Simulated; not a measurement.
System: spiropentane, C₅H₈, charge 0, multiplicity 1. SMILES: C12(CC2)CC1
Coordinates optimised at B3LYP-D3(BJ)/def2-TZVP:
```
C
C 1 1.4770
H 2 1.0830 1 118.52
H 2 1.0830 3 114.62 1 -147.87
C 1 1.4770 2 62.21 3 106.69
H 5 1.0830 1 118.52 2 106.69
H 5 1.0830 6 114.62 1 -147.87
C 1 1.4770 2 137.15 3 -122.74
H 8 1.0830 1 118.52 2 -122.74
H 8 1.0830 9 114.62 1 -147.87
C 1 1.4770 2 137.15 3 -23.88
H 11 1.0830 1 118.52 2 122.74
H 11 1.0830 12 114.62 1 147.87
```

Wanted: vertical ionisation energy to the doublet, in eV. Set-up: spin-orbit terms left out; dispersion terms only where a functional's name holds one; open shells spin-unrestricted; 6-311+G** with 5d; non-relativistic; each state is the SCF solution reached for its charge and spin; 6-31G* and kin with 6d, 5d where marked. Ab initio and DFT rows: single points at B3LYP-D3(BJ) geometries.

```json
[
 {"level": "B3LYP/STO-3G", "program": "unnamed code", "vertical ionisation energy to the doublet (eV)": "8.99"},
 {"level": "B3LYP/3-21G", "program": "unnamed code", "vertical ionisation energy to the doublet (eV)": "9.78"},
 {"level": "B3LYP/6-31G*", "program": "unnamed code", "vertical ionisation energy to the doublet (eV)": "9.56"},
 {"level": "B3LYP/6-311+G**", "program": "unnamed code", "vertical ionisation energy to the doublet (eV)": "9.77"},
 {"level": "B3LYP/def2-TZVPD", "program": "unnamed code", "vertical ionisation energy to the doublet (eV)": "9.76"}
]
```

No value to compare with is used here. The 4 habitual levels span 8.99 (B3LYP/STO-3G) to 9.78 eV (B3LYP/3-21G); B3LYP/def2-TZVPD gives 9.76.

The sets are all those run for this method; left out are runs that failed, that the program found above a lower state of the same kind, or whose <S^2> lies over 0.5 above the pure value.
